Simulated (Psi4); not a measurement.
**U-revPBE/def2-SVPD run of C2H3F2 (SMILES [CH2]C(F)F)**

What is the energy change on altering one bond length of C2H3F2 at U-revPBE/def2-SVPD? 

The results are computed with Psi4 1.11.

3 further runs of the same task are left out: 3 set aside as unsound or not needed.

## (1) The system as given

C2H3F2 has 7 atoms, charge 0, and is taken as a doublet. SMILES: `[CH2]C(F)F`. Geometry: relaxed at PBE0-D4/def2-TZVP. This is one conformer, not always the lowest.

Bond lengths: C1–C2 1.473 Å, C2–F3 1.362 Å, C2–F4 1.361 Å, C1–H5 1.081 Å, C1–H6 1.081 Å, C2–H7 1.100 Å. Angles: C1–C2–F3 110.7°, C1–C2–F4 110.7°, F3–C2–F4 107.7°, C1–C2–H7 113.7°, F3–C2–H7 106.8°, F4–C2–H7 106.9°, C2–C1–H5 119.5°, C2–C1–H6 119.4°, H5–C1–H6 120.7°.

## (2) A single-point energy at U-revPBE/def2-SVPD

job.inp

```
memory 1600 MB

molecule m {
  0 2
  C
  C 1 1.473422
  F 2 1.361755 1 110.69043
  F 2 1.361048 3 107.7248 1 -121.1503
  H 1 1.080507 2 119.46447 4 -32.2473
  H 1 1.080504 5 120.73329 2 172.51248
  H 2 1.099872 4 106.89025 3 114.49463
  symmetry c1
  no_reorient
  no_com
}

set basis def2-SVPD
set reference uks
set puream true
set e_convergence 1e-09
set d_convergence 1e-08
set scf_type pk
set dft_radial_points 99
set dft_spherical_points 590
set maxiter 100

energy("revpbe")
print_variables()
```

Launch:

```
$ psi4 -i job.inp -o job.out -n 1
```

job.out, shortened:

```text
[...]
  Running in c1 symmetry.
[...]
  Nuclear repulsion =  124.039883090194010
[...]
  Multiplicity = 2
[...]
  Nalpha       = 17
  Nbeta        = 16
[...]
    Number of basis functions: 110
[...]
   @UKS iter   1:  -277.19517934028693   -1.72935e-01   5.09921e-03 ADIIS/DIIS
[...]
   @UKS iter  13:  -277.35510451599004   -1.53477e-12   2.43838e-09 DIIS
[...]
   @S^2 Observed:                7.537094496E-01
[...]
    Orbital Energies [Eh]
    ---------------------
    Alpha Occupied:
       1A    -24.296893     2A    -24.296653     3A    -10.073525
       4A     -9.948181     5A     -1.145423     6A     -1.086497
       7A     -0.706021     8A     -0.584810     9A     -0.501836
      10A     -0.500653    11A     -0.462444    12A     -0.408515
      13A     -0.366853    14A     -0.360891    15A     -0.343262
      16A     -0.304280    17A     -0.220477
    Alpha Virtual:
      18A      0.006859    19A      0.029573    20A      0.042544
      21A      0.065179    22A      0.072177    23A      0.101594
      24A      0.109733    25A      0.121188    26A      0.142499
[...]
  @UKS Final Energy:  -277.35510451599004
   => Energetics <=
    Nuclear Repulsion Energy =            124.0398830901940102
    One-Electron Energy =                -628.3266363066950362
    Two-Electron Energy =                 259.6447471217022098
    DFT Exchange-Correlation Energy =     -32.7130984211911837
    Empirical Dispersion Energy =           0.0000000000000000
    VV10 Nonlocal Energy =                  0.0000000000000000
    Total Energy =                       -277.3551045159900355
[...]
 Multipole Moments:
 ------------------------------------------------------------------------------------
     Multipole            Electronic (a.u.)      Nuclear  (a.u.)        Total (a.u.)
 ------------------------------------------------------------------------------------
 L = 1.  Multiply by 2.5417464519 to convert [e a0] to [Debye]
 Dipole X            :          1.7073282           -2.2447109           -0.5373827
 Dipole Y            :         -0.9988383            1.3154864            0.3166481
 Dipole Z            :          3.6216323           -4.2077362           -0.5861040
 Magnitude           :                                                    0.8558995
[...]
```

Run time: 40 s. Hardware: 1 thread of Intel Xeon Platinum 8375C at 2.90GHz (Ice Lake), shared host; peak memory 0.54 GiB.

## (3) The distorted shape: energy and forces at U-revPBE/def2-SVPD

calc.py

```python
import psi4

psi4.set_memory(1600000000)
psi4.set_num_threads(1)
psi4.set_output_file('output.dat', False)

molecule = psi4.geometry("""
0 2
C
C 1 1.473422
F 2 1.361755 1 110.69043
F 2 2.0416 3 107.72481 1 -121.1503
H 1 1.080507 2 119.46447 3 -151.62411
H 1 1.080504 5 120.73329 2 172.51248
H 2 1.099872 3 106.82426 1 124.31123
symmetry c1
no_reorient
no_com
""")

options = {'reference': 'uks', 'puream': True, 'e_convergence': 1e-09, 'd_convergence': 1e-08, 'scf_type': 'pk', 'dft_radial_points': 99, 'dft_spherical_points': 590, 'maxiter': 100}
psi4.set_options(options)

E, wfn = psi4.gradient('revpbe/def2-SVPD', molecule=molecule, return_wfn=True)
psi4.oeprop(wfn, 'WIBERG_LOWDIN_INDICES', 'LOWDIN_CHARGES', 'DIPOLE')
print('gradient / Eh bohr^-1')
print(E.np.round(6))
print(f'energy = {wfn.energy():.10f} Eh')
```

Launch:

```
$ python calc.py
```

output.dat, shortened:

```text
[...]
  Running in c1 symmetry.
[...]
  Nuclear repulsion =  109.515045442775602
[...]
  Multiplicity = 2
[...]
  Nalpha       = 17
  Nbeta        = 16
[...]
    Number of basis functions: 110
[...]
   @UKS iter   1:  -277.11336847854903   -4.92622e-01   5.47518e-03 ADIIS/DIIS
[...]
   @UKS iter  16:  -277.28424179794865   -3.46745e-12   7.97061e-09 DIIS
[...]
   @S^2 Observed:                7.583444985E-01
[...]
  @UKS Final Energy:  -277.28424179794865
   => Energetics <=
    Nuclear Repulsion Energy =            109.5150454427756017
    One-Electron Energy =                -599.5967377148348305
    Two-Electron Energy =                 245.3221496156241415
    DFT Exchange-Correlation Energy =     -32.5246991415135440
    Empirical Dispersion Energy =           0.0000000000000000
    VV10 Nonlocal Energy =                  0.0000000000000000
    Total Energy =                       -277.2842417979486527
[...]
  -Total Gradient:
     Atom            X                  Y                   Z
    ------   -----------------  -----------------  -----------------
       1       -0.015020600540    -0.015023612133    -0.027403607271
       2       -0.016501328518     0.016994367362     0.010908132715
       3       -0.007651494782    -0.012940392322    -0.002741036281
       4        0.051174052671     0.026936339079     0.022961472390
       5       -0.001905836606    -0.010376981015     0.006738647094
       6        0.001204656373     0.013966853197     0.004526425729
       7       -0.011302041576    -0.019531066914    -0.014996931969
[...]
 Multipole Moments:
 ------------------------------------------------------------------------------------
     Multipole            Electronic (a.u.)      Nuclear  (a.u.)        Total (a.u.)
 ------------------------------------------------------------------------------------
 L = 1.  Multiply by 2.5417464519 to convert [e a0] to [Debye]
 Dipole X            :          1.4734532           -2.9181200           -1.4446667
 Dipole Y            :         -1.2459845            0.9363985           -0.3095860
 Dipole Z            :          3.3200519           -4.4996586           -1.1796067
 Magnitude           :                                                    1.8906024
[...]
```

Standard output:

```text
gradient / Eh bohr^-1
[[-0.015021 -0.015024 -0.027404]
 [-0.016501  0.016994  0.010908]
 [-0.007651 -0.01294  -0.002741]
 [ 0.051174  0.026936  0.022961]
 [-0.001906 -0.010377  0.006739]
 [ 0.001205  0.013967  0.004526]
 [-0.011302 -0.019531 -0.014997]]
energy = -277.2842417979 Eh
```

Wall time 65 s (1 thread of Intel Xeon Platinum 8375C at 2.90GHz (Ice Lake), shared host); peak memory 0.54 GiB.

## (4) Summary of results

At U-revPBE/def2-SVPD:

```
                                                         quantity          value
                                        first shape: total energy  -277.35510 Eh
                                       first shape: dipole moment         2.18 D
                  first shape: HOMO energy (highest over α and β)       -6.00 eV
                   first shape: LUMO energy (lowest over α and β)       -3.53 eV
                                                first shape: ⟨S²⟩          0.754
                                    distorted shape: total energy  -277.28424 Eh
                                   distorted shape: dipole moment         4.81 D
              distorted shape: HOMO energy (highest over α and β)       -6.91 eV
               distorted shape: LUMO energy (lowest over α and β)       -5.07 eV
                                            distorted shape: ⟨S²⟩          0.758
                        distorted shape: largest force on an atom     3.200 eV/Å
energy change with the C2–F4 bond stretched from 1.361 to 2.042 Å       1.928 eV
```

**Reading.** With the C2–F4 bond stretched from 1.361 to 2.042 Å the energy rises by 1.93 eV (44 kcal/mol). The first shape isn't relaxed at this level, so the change isn't measured from a minimum.
